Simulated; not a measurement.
**Molecular dynamics of C4H9N**

The input (input.yaml):

```yaml
crystal:
  periodic: [false, false, false]
  atoms:
    - { symbol: C, position_ang: [-1.913625, 1.041487, 0.422231] }
    - { symbol: "N", position_ang: [-0.645258, 0.902345, 0.671674] }
    - { symbol: C, position_ang: [0.019638, -0.189054, -0.164754] }
    - { symbol: C, position_ang: [1.134816, 0.477143, -1.015912] }
    - { symbol: C, position_ang: [0.605104, -1.246233, 0.810575] }
    - { symbol: H, position_ang: [-2.478391, 1.805187, 0.977602] }
    - { symbol: H, position_ang: [-2.487324, 0.447799, -0.312398] }
    - { symbol: H, position_ang: [-0.713525, -0.676336, -0.837371] }
    - { symbol: H, position_ang: [1.853723, 0.982868, -0.360255] }
    - { symbol: H, position_ang: [1.66333, -0.283212, -1.604479] }
    - { symbol: H, position_ang: [0.703094, 1.217012, -1.701366] }
    - { symbol: H, position_ang: [-0.195929, -1.707263, 1.401684] }
    - { symbol: H, position_ang: [1.317161, -0.769715, 1.494919] }
    - { symbol: H, position_ang: [1.124187, -2.031327, 0.246549] }
basis:
  gaussian: { orbitals: STO-3G }
hamiltonian:
  xc: cam_b3lyp
  dispersion: d4
md:
  timestep: 1.0
  n_steps: 600
  ensemble: nvt_nose_hoover
  temperature: 300.0
  initial_velocities: maxwell_boltzmann
  seed: 421432
  temperature_schedule:
    - { n_steps: 150, end_temperature: 300.0 }
    - { n_steps: 450, end_temperature: 600.0 }
scf:
  lower_state_search: "off"
```

Run as:

```bash
$ dft run input.yaml --threads 1 --pin off --max-ram 2048MiB --backend cpu --events-out ev --progress --plain --runs-dir out
```

It starts from a relaxed structure.

Output, in part (step lines, the closing report, with atoms numbered from 0):

```
md step     0: t =     0.00 fs  T =   300.0 K (target 300.0 K)  F+E_penalty+E_count = -5709.66523817 eV  E_kin = 0.465336 eV  conserved = -5709.19990217 eV  (13 SCF iters)
[... lines left out ...]
Total energy: -5708.40673949 eV, -209.7800783792 hartree
Atom 0 at    -1.920291     1.004597     0.486443 Å, force     1.393577    -1.764235     0.876721 eV/Å
Atom 1 at    -0.594363     0.873013     0.605619 Å, force    -2.784357     0.420805    -0.323228 eV/Å
Atom 2 at     0.064945    -0.248030    -0.215444 Å, force     1.228778     4.643549     0.472984 eV/Å
Atom 3 at     1.131821     0.593747    -0.995943 Å, force     3.412108    -3.877313     0.090870 eV/Å
Atom 4 at     0.523018    -1.224330     0.793487 Å, force    -1.568155    -1.615908     4.563524 eV/Å
Atom 5 at    -2.373208     1.737254     1.209011 Å, force     0.015416    -0.405881    -1.013702 eV/Å
Atom 6 at    -2.605145     0.230176    -0.031028 Å, force     0.952522     1.551350     0.498492 eV/Å
Atom 7 at    -0.548897    -0.715343    -0.895825 Å, force    -2.566399    -1.538017    -2.377242 eV/Å
Atom 8 at     1.690299     1.213266    -0.273813 Å, force    -0.639506     0.667862    -0.729206 eV/Å
Atom 9 at     1.928957    -0.091886    -1.441561 Å, force    -0.727902     0.172438     1.346740 eV/Å
Atom 10 at     0.829905     0.956096    -1.951837 Å, force    -1.484653     1.978741    -0.350139 eV/Å
Atom 11 at    -0.413767    -1.631966     1.368050 Å, force     1.732707     0.401489    -1.752522 eV/Å
Atom 12 at     1.045781    -0.764354     1.660903 Å, force     0.474239     0.050412    -1.010557 eV/Å
Atom 13 at     1.078528    -2.048742     0.383409 Å, force     0.561625    -0.685293    -0.292735 eV/Å
Dipole moment:    -0.114614    -0.240749    -0.154180 e Å
```

The steps, from the saved trajectory:

```json
{"time (fs)": "0.0", "T (K)": "300", "potential energy less start (eV)": "0.000", "conserved less start (meV/atom)": "0.00"}
{"time (fs)": "20.0", "T (K)": "211", "potential energy less start (eV)": "0.149", "conserved less start (meV/atom)": "0.46"}
{"time (fs)": "40.0", "T (K)": "206", "potential energy less start (eV)": "0.173", "conserved less start (meV/atom)": "0.63"}
{"time (fs)": "60.0", "T (K)": "203", "potential energy less start (eV)": "0.204", "conserved less start (meV/atom)": "0.63"}
{"time (fs)": "80.0", "T (K)": "191", "potential energy less start (eV)": "0.268", "conserved less start (meV/atom)": "1.28"}
{"time (fs)": "100.0", "T (K)": "117", "potential energy less start (eV)": "0.435", "conserved less start (meV/atom)": "2.00"}
{"time (fs)": "120.0", "T (K)": "147", "potential energy less start (eV)": "0.423", "conserved less start (meV/atom)": "1.82"}
{"time (fs)": "140.0", "T (K)": "164", "potential energy less start (eV)": "0.431", "conserved less start (meV/atom)": "1.88"}
{"time (fs)": "160.0", "T (K)": "140", "potential energy less start (eV)": "0.500", "conserved less start (meV/atom)": "2.19"}
{"time (fs)": "180.0", "T (K)": "201", "potential energy less start (eV)": "0.426", "conserved less start (meV/atom)": "1.74"}
{"time (fs)": "200.0", "T (K)": "285", "potential energy less start (eV)": "0.313", "conserved less start (meV/atom)": "1.01"}
{"time (fs)": "220.0", "T (K)": "293", "potential energy less start (eV)": "0.333", "conserved less start (meV/atom)": "1.10"}
{"time (fs)": "240.0", "T (K)": "321", "potential energy less start (eV)": "0.330", "conserved less start (meV/atom)": "1.21"}
{"time (fs)": "260.0", "T (K)": "386", "potential energy less start (eV)": "0.261", "conserved less start (meV/atom)": "0.43"}
{"time (fs)": "280.0", "T (K)": "394", "potential energy less start (eV)": "0.302", "conserved less start (meV/atom)": "0.69"}
{"time (fs)": "300.0", "T (K)": "311", "potential energy less start (eV)": "0.497", "conserved less start (meV/atom)": "1.66"}
{"time (fs)": "320.0", "T (K)": "326", "potential energy less start (eV)": "0.527", "conserved less start (meV/atom)": "1.60"}
{"time (fs)": "340.0", "T (K)": "327", "potential energy less start (eV)": "0.587", "conserved less start (meV/atom)": "1.88"}
{"time (fs)": "360.0", "T (K)": "304", "potential energy less start (eV)": "0.702", "conserved less start (meV/atom)": "3.39"}
{"time (fs)": "380.0", "T (K)": "310", "potential energy less start (eV)": "0.751", "conserved less start (meV/atom)": "3.45"}
{"time (fs)": "400.0", "T (K)": "406", "potential energy less start (eV)": "0.651", "conserved less start (meV/atom)": "2.88"}
{"time (fs)": "420.0", "T (K)": "403", "potential energy less start (eV)": "0.722", "conserved less start (meV/atom)": "3.45"}
{"time (fs)": "440.0", "T (K)": "439", "potential energy less start (eV)": "0.727", "conserved less start (meV/atom)": "3.45"}
{"time (fs)": "460.0", "T (K)": "443", "potential energy less start (eV)": "0.771", "conserved less start (meV/atom)": "2.88"}
{"time (fs)": "480.0", "T (K)": "529", "potential energy less start (eV)": "0.693", "conserved less start (meV/atom)": "2.68"}
{"time (fs)": "500.0", "T (K)": "434", "potential energy less start (eV)": "0.915", "conserved less start (meV/atom)": "3.75"}
{"time (fs)": "520.0", "T (K)": "358", "potential energy less start (eV)": "1.092", "conserved less start (meV/atom)": "3.76"}
{"time (fs)": "540.0", "T (K)": "403", "potential energy less start (eV)": "1.085", "conserved less start (meV/atom)": "3.97"}
{"time (fs)": "560.0", "T (K)": "328", "potential energy less start (eV)": "1.270", "conserved less start (meV/atom)": "4.80"}
{"time (fs)": "580.0", "T (K)": "405", "potential energy less start (eV)": "1.211", "conserved less start (meV/atom)": "5.00"}
{"time (fs)": "600.0", "T (K)": "407", "potential energy less start (eV)": "1.259", "conserved less start (meV/atom)": "4.55"}
```

All steps were run. The conserved energy wandered by up to 5.2 meV per atom (net 4.5 meV per atom), which is poor conservation. The schedule's set-point averaged 500 K over the second half and the system 448 K. A run of 0.6 ps of so small a system gives no equilibrium averages. Limits of this set-up: minimal basis.

The same pairs are bonded in the first frame and the last. Pairs count as bonded within 1.25 times the sum of covalent radii (0.12 Å more for H–H).

Last frame:

```xyz
14
Properties=species:S:1:pos:R:3
C -1.920 1.005 0.486
N -0.594 0.873 0.606
C 0.065 -0.248 -0.215
C 1.132 0.594 -0.996
C 0.523 -1.224 0.793
H -2.373 1.737 1.209
H -2.605 0.230 -0.031
H -0.549 -0.715 -0.896
H 1.690 1.213 -0.274
H 1.929 -0.092 -1.442
H 0.830 0.956 -1.952
H -0.414 -1.632 1.368
H 1.046 -0.764 1.661
H 1.079 -2.049 0.383
```

The run took 17 min on 1 thread of Arm Neoverse V2 (shared host), peak memory 0.089 GiB.
